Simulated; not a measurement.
# FNa (charge +1): ladder of basis sets in Python

How does the energy of FNa (charge +1) converge with the basis? A script is to give a ladder of basis sets; the system is FNa (charge +1).

Program: an electronic-structure code, driven from Python. The levels of theory stand in the script. These are calculated values, not measurements.

### 1 The structure

Bond lengths: Na1–F2 2.290 Å.

The script holds or builds the structure itself.

### 2 The code

basis.py reads:

```python
"""How the energy of FNa(+) converges with the basis."""

import dft as az
from ase import Atoms

XC = "hf"
NET_CHARGE = 1

atoms = Atoms(["Na", "F"], positions=[
    (0.0, 0.0, 0.0),
    (0.0, 0.0, 2.29),
])
system = az.Crystal.molecule_from_ase(atoms)

base = (
    system.calculation()
    .functional(XC)
    .charge(NET_CHARGE)
    .spin("collinear", total=1)
)

energies = {}
for basis in ["cc-pVDZ", "cc-pVTZ", "cc-pVQZ"]:
    summary = base.basis(gaussian=basis).run().report
    size = summary["n_frozen"] + summary["n_occupied"][0] + summary["n_virtual"][0]
    energies[basis] = (summary["reference_energy_ev"] / 27.211386246, summary["free_energy_ev"] / 27.211386246)
    print(f"{basis:14s} {size:4d} orbitals  reference {energies[basis][0]:14.6f} Ha  total {energies[basis][1]:14.6f} Ha")

last = energies["cc-pVQZ"][1]
for basis, (_, total) in energies.items():
    print(f"{basis:14s} lies {27.211386 * (total - last):9.4f} eV above cc-pVQZ")
```

### 3 Launch

The run is started by

```console
$ python basis.py
```

Log:

```text
cc-pVDZ          32 orbitals  reference    -261.053086 Ha  total    -261.053086 Ha
cc-pVTZ          64 orbitals  reference    -261.085901 Ha  total    -261.085901 Ha
cc-pVQZ         114 orbitals  reference    -261.094803 Ha  total    -261.094803 Ha
cc-pVDZ        lies    1.1352 eV above cc-pVQZ
cc-pVTZ        lies    0.2422 eV above cc-pVQZ
cc-pVQZ        lies    0.0000 eV above cc-pVQZ
```

It took 4 s on 1 thread of Arm Neoverse V1, shared host; peak memory 0.26 GiB.

### 4 The engine's runs

The 3 runs, in the order started:

| run | basis | energy (eV) | <S²> | SCF cycles | CPU time (s) |
| --- | --- | --- | --- | --- | --- |
| 1 | cc-pVDZ | -7103.6163 | 0.75 | 67 | 0.26 |
| 2 | cc-pVTZ | -7104.5093 | 0.75 | 76 | 0.85 |
| 3 | cc-pVQZ | -7104.7515 | 0.75 | 71 | 2.3 |

### 5 Outcome

```
                           quantity              value
                      runs compared                  3
change of the total from set to set  -0.893, -0.242 eV
```

In words: Against cc-pVDZ: cc-pVTZ -32.8 mHa and cc-pVQZ -41.7 mHa. The last step alone is -8.90 mHa. Reading the output:
- The drop along the ladder measures the basis error, and is no property of the molecule.
- The geometry is a force-field or estimated start, not a minimum of this method, and the last set is no limit. Much of the fall in a total is atomic energy, which cancels in bond and reaction energies.
- The spin state was assumed, and another may lie lower.
